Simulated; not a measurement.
System: chalcopyrite ZnSnAs2. Method: r²SCAN+SOC (PAW).

Run with plane-wave cutoff 560 eV, 8×8×8 k mesh, Fermi–Dirac smearing 0.01 eV, PAW data made under PBE.

A third-order Birch–Murnaghan fit to the energies gives V0 = 25.283 Å³/atom, B0 = 62.2 GPa, B′ = 4.6.

| V (Å³/atom) | P (GPa) |
|---|---|
| 24.265 | ___ |
| 24.770 | 1.336 |
| 25.276 | 0.016 |
| 25.781 | ___ |
| 26.287 | ___ |

Estimate the withheld pressures from this fit; the answers are the runs' own values.


- 24.265, P (GPa): 2.811
- 25.781, P (GPa): -1.161
- 26.287, P (GPa): -2.212

The formula P = (3/2) B0 (x^(7/3) − x^(5/3)) [1 + (3/4)(B′ − 4)(x^(2/3) − 1)] with x = V0/V meets the computed pressures within 0.01 GPa when these rounded values are put in.

Shape and atoms are relaxed at each volume.

Note: the bulk modulus comes from volumes at which shape and atoms were relaxed.

Computed values are for the static lattice.

It cost about 7 core-hours (a rough figure) of CPU time.
